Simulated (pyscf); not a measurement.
## Insertion: HO–PH–OH + SiH₂ [singlet] -> HO–P(OH)–SiH₃

Gas phase, singlet surface, charge 0. Bonds broken: P2–H5. Bonds formed: P2–Si7, H5–Si7. Optimised with ωB97X-D3(BJ)/def2-SVP in PySCF. Correlated levels are frozen-core, on RHF or UHF. ΔMP2 is the change of the MP2 total energy from the triple- to the quadruple-zeta basis.

Transition state (Å):

```xyz
9

O      0.5576     1.0944    -0.9652
P      0.5526    -0.0391     0.2430
O      1.4102     0.9376     1.2416
H      0.4163     0.6527    -1.8132
H     -1.0906     0.4430     0.3914
H      1.4348     0.5523     2.1288
Si    -1.2896    -0.3552     1.7850
H     -2.2621    -1.2534     1.0695
H     -2.0980     0.8264     2.2600
```

One imaginary mode, 332i cm⁻¹; descent along it reached the two sides named, in the forms told below.

| bond | change | reactant side (Å) | saddle | product side |
|---|---|---|---|---|
| P2–H5 | breaks | 1.531 | 1.719 | 3.1 |
| P2–Si7 | forms | 2.7 | 2.423 | 2.259 |
| H5–Si7 | forms | 1.779 | 1.618 | 1.491 |

Electronic energies relative to the separated reactants (kcal/mol):

| level | barrier | reaction energy | reverse barrier |
|---|---|---|---|
| ωB97X-D3(BJ)/def2-TZVP | -9.1 | -61.9 | 52.8 |
| PBE/def2-TZVP | -16.0 | -56.9 | 40.9 |
| r²SCAN/def2-TZVP | -16.5 | -60.7 | 44.3 |
| B3LYP-D3(BJ)/def2-TZVP | -8.0 | -55.5 | 47.5 |
| PBE0-D3(BJ)/def2-TZVP | -14.0 | -59.7 | 45.6 |
| M06-2X/def2-TZVP | -6.7 | -54.5 | 47.8 |
| ωB97M-D3(BJ)/def2-TZVP | -5.4 | -53.5 | 48.1 |
| HF/def2-TZVP | 13.8 | -48.6 | 62.3 |
| MP2/def2-QZVPP | -7.8 | -58.3 | 50.6 |
| CCSD/def2-TZVPP | 0.1 | -51.6 | 51.7 |
| CCSD(T)/def2-TZVPP | -3.8 | -53.1 | 49.3 |
| CCSD(T)/def2-TZVPP + ΔMP2(QZVPP) | -4.7 | -54.3 | 49.6 |

With CCSD(T)/def2-TZVPP + ΔMP2(QZVPP) energies and thermal terms (ideal gas, 1 atm, RRHO with modes under 100 cm⁻¹ raised to 100, one conformer, R ln 2 for chiral ones without a mode under 150 cm⁻¹), in kcal/mol:

```json
[
 {"T (K)": "298", "ΔH‡": "-4.4", "ΔG‡": "6.5", "ΔH": "-52.3", "ΔG": "-41.4"},
 {"T (K)": "600", "ΔH‡": "-4.0", "ΔG‡": "17.4", "ΔH": "-51.5", "ΔG": "-30.7"},
 {"T (K)": "900", "ΔH‡": "-3.4", "ΔG‡": "28.0", "ΔH": "-50.4", "ΔG": "-20.5"},
 {"T (K)": "1200", "ΔH‡": "-2.8", "ΔG‡": "38.3", "ΔH": "-49.3", "ΔG": "-10.8"}
]
```

On the reactant side the descent ends in an adduct with a P–Si, H–Si contact, 10.3 kcal/mol under the separated species and 1.2 kcal/mol under the saddle at ωB97X-D3(BJ)/def2-TZVP. At ωB97X-D3(BJ)/def2-TZVP, B3LYP-D3(BJ), M06-2X, ωB97M-D3(BJ)/def2-TZVP, MP2, CCSD(T), CCSD(T) the saddle lies under the separated reactants, which points to a path from their complex (located at ωB97X-D3(BJ) alone). At PBE, r²SCAN, PBE0-D3(BJ) this geometry lies further still under the separated reactants. All levels are single points on the ωB97X-D3(BJ)/def2-SVP saddle; the complex was not computed at the others, so their barriers from it are not known. What is counted as formed (P–Si, H–Si) is already present as a longer contact in the reactant adduct; forming that adduct is a step of its own. HO–P(OH)–SiH₃ lies 40.9 kcal/mol over its isomer HO–SiH₂–O–PH₂ (electronic energy, ωB97M-D3(BJ)/def2-TZVP). This is the saddle that the search found; another between the same sides may lie lower. The CCSD(T) − MP2 part came from the unnamed code, without density fitting, on the same reference.
